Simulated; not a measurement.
A set of related cells and their volume per atom.

Cell A: Si3N4 (P6₃/m), 14 atoms in the cell, k-point mesh 12×6×6 on the run's own vectors.
```xyz
14
Lattice="0.0000 0.0000 2.9264 7.6637 0.0000 0.0000 -3.8318 6.6370 0.0000" Properties=species:S:1:pos:R:3 pbc="T T T"
Si    -1.3902     5.4754     2.1948
Si     5.2221     1.1616     0.7316
Si     2.2268     1.5337     0.7316
Si     1.6051     5.1033     2.1948
Si    -0.2148     2.6953     2.1948
Si     4.0467     3.9417     0.7316
N      0.0000     4.4246     2.1948
N      3.8318     2.2123     0.7316
N      4.8601     4.4467     2.1948
N     -1.0282     2.1902     0.7316
N     -1.4210     6.4323     0.7316
N      5.2528     0.2047     2.1948
N      1.3827     1.9856     2.1948
N      2.4492     4.6514     0.7316
```

Cell B: Si3N4 (Fd-3m), 14 atoms in the cell; this is a structure built by hand that this text hasn't matched to a measured one, k-point mesh 8×8×8 on the run's own vectors.
```yaml
crystal:
  lattice:
    - [0.00000, 3.89466, 3.89466]
    - [3.89466, 0.00000, 3.89466]
    - [3.89466, 3.89466, 0.00000]
  atoms:
    - { symbol: Si, position: [0.12500, 0.12500, 0.12500] }
    - { symbol: Si, position: [0.12500, 0.62500, 0.12500] }
    - { symbol: Si, position: [0.12500, 0.12500, 0.62500] }
    - { symbol: Si, position: [0.62500, 0.12500, 0.12500] }
    - { symbol: Si, position: [0.75000, 0.75000, 0.75000] }
    - { symbol: Si, position: [0.50000, 0.50000, 0.50000] }
    - { symbol: N, position: [0.36754, 0.36754, 0.36754] }
    - { symbol: N, position: [0.36754, 0.89737, 0.36754] }
    - { symbol: N, position: [0.36754, 0.36754, 0.89737] }
    - { symbol: N, position: [0.89737, 0.36754, 0.36754] }
    - { symbol: N, position: [0.88246, 0.88246, 0.88246] }
    - { symbol: N, position: [0.88246, 0.35263, 0.88246] }
    - { symbol: N, position: [0.88246, 0.88246, 0.35263] }
    - { symbol: N, position: [0.35263, 0.88246, 0.88246] }
```

Computed with an electronic-structure code (plane waves, PAW), the program's default PAW set. Each column's cells are at rest at that level. No structure search was made; lower ones may exist. The meshes named are those of the closing points.

Values (Å³):

```csv
cell,PBE,r2SCAN (own geometry)
A,10.63,10.40
B,8.44,8.25
```

With PBE the value of A exceeds that of B by 2.19 Å³. With r2SCAN (own geometry) the value of A exceeds that of B by 2.15 Å³.

The program is a quantum-chemistry and plane-wave code.
